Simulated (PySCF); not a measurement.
PySCF input (CCSD(T)/cc-pVDZ):

```python
from pyscf import gto, scf, mp, cc as ccmod

mol = gto.M(
    atom='''
    O    -0.00000000   -0.00000000   -1.69736936
    C    -0.00000000   -0.00000000   -0.56804329
    S     0.00000000    0.00000000    1.06170091
    ''',
    basis='cc-pvdz',
    charge=1,
    spin=1,
    symmetry='C2v',
    verbose=4,
)

mf = scf.UHF(mol)
mf.conv_tol = 1e-10
mf.max_cycle = 100
mf.kernel()
mp2 = mp.MP2(mf, frozen=7).run()
cc = ccmod.CCSD(mf, frozen=7)
cc.max_cycle = 100
cc.kernel()
et = cc.ccsd_t()
print(f'E(CCSD(T)) = {cc.e_tot + et:.9f}')
```

End of the output:

```
Extra cycle  E= -509.924928473994  delta_E= -4.89e-12  |g|= 1.14e-06  |ddm|= 2.37e-06
converged SCF energy = -509.924928473994  <S^2> = 0.82394365  2S+1 = 2.0726251

******** <class 'pyscf.mp.ump2.UMP2'> ********
nocc = (np.int64(8), np.int64(7)), nmo = (39, 39)
frozen orbitals 7
E(UMP2) = -510.320846678937  E_corr = -0.395918204942081
E(SCS-UMP2) = -510.306197963414  E_corr = -0.381269489419351
E_corr(same-spin) = -0.108268103666708
E_corr(oppo-spin) = -0.287650101275373

******** <class 'pyscf.cc.uccsd.UCCSD'> ********
CC2 = 0
CCSD nocc = (np.int64(8), np.int64(7)), nmo = (39, 39)
frozen orbitals 7
max_cycle = 100
direct = 0
conv_tol = 1e-07
conv_tol_normt = 1e-06
diis_space = 6
diis_start_cycle = 0
diis_start_energy_diff = 1e+09
Init t2, MP2 energy = -0.395918201973476
Init E_corr(UCCSD) = -0.395918201975054
cycle = 1  E_corr(UCCSD) = -0.393895488263394  dE = 0.00202271371  norm(t1,t2) = 0.114638
cycle = 2  E_corr(UCCSD) = -0.411858057457088  dE = -0.0179625692  norm(t1,t2) = 0.0411501
cycle = 3  E_corr(UCCSD) = -0.41182140300353  dE = 3.66544536e-05  norm(t1,t2) = 0.0263844
cycle = 4  E_corr(UCCSD) = -0.416231716574711  dE = -0.00441031357  norm(t1,t2) = 0.0146494
cycle = 5  E_corr(UCCSD) = -0.416429284262215  dE = -0.000197567688  norm(t1,t2) = 0.0042151
cycle = 6  E_corr(UCCSD) = -0.416240348911934  dE = 0.00018893535  norm(t1,t2) = 0.00198375
cycle = 7  E_corr(UCCSD) = -0.416270253145297  dE = -2.99042334e-05  norm(t1,t2) = 0.000701533
cycle = 8  E_corr(UCCSD) = -0.416308339121819  dE = -3.80859765e-05  norm(t1,t2) = 0.000281944
cycle = 9  E_corr(UCCSD) = -0.41630033621551  dE = 8.00290631e-06  norm(t1,t2) = 0.000138816
cycle = 10  E_corr(UCCSD) = -0.416304370910066  dE = -4.03469456e-06  norm(t1,t2) = 7.01187e-05
cycle = 11  E_corr(UCCSD) = -0.416301989542197  dE = 2.38136787e-06  norm(t1,t2) = 2.78543e-05
cycle = 12  E_corr(UCCSD) = -0.416302076120817  dE = -8.65786206e-08  norm(t1,t2) = 1.31436e-05
cycle = 13  E_corr(UCCSD) = -0.416301800579411  dE = 2.75541406e-07  norm(t1,t2) = 6.09216e-06
cycle = 14  E_corr(UCCSD) = -0.416301458044349  dE = 3.42535062e-07  norm(t1,t2) = 3.18768e-06
cycle = 15  E_corr(UCCSD) = -0.416301402208277  dE = 5.58360714e-08  norm(t1,t2) = 1.4754e-06
cycle = 16  E_corr(UCCSD) = -0.416301377613651  dE = 2.45946267e-08  norm(t1,t2) = 5.465e-07
UCCSD converged
E(UCCSD) = -510.3412298516081  E_corr = -0.4163013776136508
UCCSD(T) correction = -0.0170516761589507
E(CCSD(T)) = -510.358281528
```
